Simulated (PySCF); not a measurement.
Match the calculated data to a structure.

All candidates are C3H5N.

- Couplings: largest of the computed one-bond spin–spin couplings (means over like bonds): 13C–1H +271.7, 13C–13C +201.9, 13C–1H +144.8 (×2), 13C–13C +70.2, 15N–1H -64.8 (×2), 15N–13C -3.1 Hz [B3LYP/pcJ-1]
- 13C NMR: chemical shifts (computed TMS as zero) by class: 88.5 (1 C), 76.2 (1 C), 34.2 (1 C) ppm [GIAO PBE0/pcSseg-1]
- UV, first state: lowest singlet excitation: 6.38 eV (194 nm, f = 0.000) [TDDFT CAM-B3LYP/def2-SVPD]
- Dipole: 0.84 D [CAM-B3LYP/def2-SVPD]
- Triplet: lowest triplet excitation (Tamm–Dancoff): 5.29 eV [TDA CAM-B3LYP/def2-SVPD]
- Rotational structure: rotational constants A, B, C: 29.945, 4.592, 4.171 GHz [PBE0-D3(BJ)/def2-SVP]

The electronic properties come from PySCF, for the isolated species, density fitting. Levels stand in brackets. Geometry: PBE0-D3(BJ)/def2-SVP, one conformer, isolated molecule. NMR values are class means; diastereotopic atoms form classes of their own.

Problem. Which candidate is it?
A. `C#CCN`
B. `C[C@@H]1C=N1`
C. `[H]/N=C\C=C`

Solution. A. It is `C#CCN`. Numbering: `[CH:1]#[C:2][CH2:3][NH2:4]`. Its formula, C3H5N, gives 2 degrees of unsaturation: 0 rings and 2 π bonds in the structure found. 3 carbons fall into 3 classes; from least to most shielded: alkyne carbon [C2] (88.5 ppm), terminal alkyne carbon [C1] (76.2 ppm), sp3 carbon bound to nitrogen [C3] (34.2 ppm). The couplings run between: +271.7 Hz, terminal alkyne carbon [C1] and its hydrogen; +201.9 Hz, terminal alkyne carbon [C1] and alkyne carbon [C2]; +144.8 Hz, sp3 carbon bound to nitrogen [C3] and its hydrogen (with 1 like pair); +70.2 Hz, alkyne carbon [C2] and sp3 carbon bound to nitrogen [C3]; -64.8 Hz, primary amine nitrogen [N4] and its hydrogen (with 1 like pair); -3.1 Hz, primary amine nitrogen [N4] and sp3 carbon bound to nitrogen [C3]. The optimised geometry has point group Cs and is an asymmetric top.

The others, at the same levels:
- `C[C@@H]1C=N1` fails: its computed 13C shifts are 180.2 (1 C), 24.1 (1 C), 22.4 (1 C) ppm, rotational constant A is 22.728 GHz (against 29.945 GHz) and smallest rotational constant is 6.168 GHz (against 4.171 GHz).
- `[H]/N=C\C=C` fails: its computed 13C shifts are 175.4 (1 C), 146.2 (1 C), 133.4 (1 C) ppm and rotational constant A is 44.169 GHz (against 29.945 GHz).

Each candidate is one conformer, not necessarily the lowest. The conformers computed, where there is a choice (atom-mapped SMILES and torsion angles):
- `[CH:1]#[C:2][CH2:3][NH2:4]`: H–N4–C3–C2 58°, H–N4–C3–C2 -58°
- `[H]/[N:4]=[CH:3]\[CH:2]=[CH2:1]`: C1–C2–C3–N4 180°

Wall times with 9 atoms in the input: PBE0/pcSseg-1 NMR shielding (3 runs), 4 to 5 s each; PBE0-D3(BJ)/def2-SVP geometry optimisation (3 runs), 7.8 to 18 s each; B3LYP/pcJ-1 indirect spin-spin coupling, 17 s; TDDFT CAM-B3LYP/def2-SVPD, 37 s. They ran on one thread of Arm Neoverse V1 (where recorded). The times give a sense of scale, and aren't a controlled comparison. Some hosts were shared with other jobs, which can slow a run.
